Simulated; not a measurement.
Surface energy of relaxed, unreconstructed slabs of hcp Zr (J/m²), each level at its own lattice constant:

```tsv
face	atoms in the slab	LDA	PBE	PBEsol	r²SCAN
(0001)	6	1.82	1.61	1.77	1.77
(10-10)	10	?	1.67	1.83	1.82
(11-20)	16	1.91	1.67	1.84	1.76
```

### Question
Estimate the withheld value from the ratio of LDA and PBE on the other faces.

### Answer
Ratios: (0001) 1.130, (11-20) 1.144; mean 1.137. For the (10-10) face: 1.67 × 1.137 = 1.90 J/m². The run gives 1.88 J/m².

Caveats: the run warned of electron density left in the vacuum (LDA, PBE, PBEsol, r²SCAN). The program's density-functional and Hartree–Fock values are scalar-relativistic unless marked +SOC, with PAW data made under PBE.

The program is a code for electronic structure.
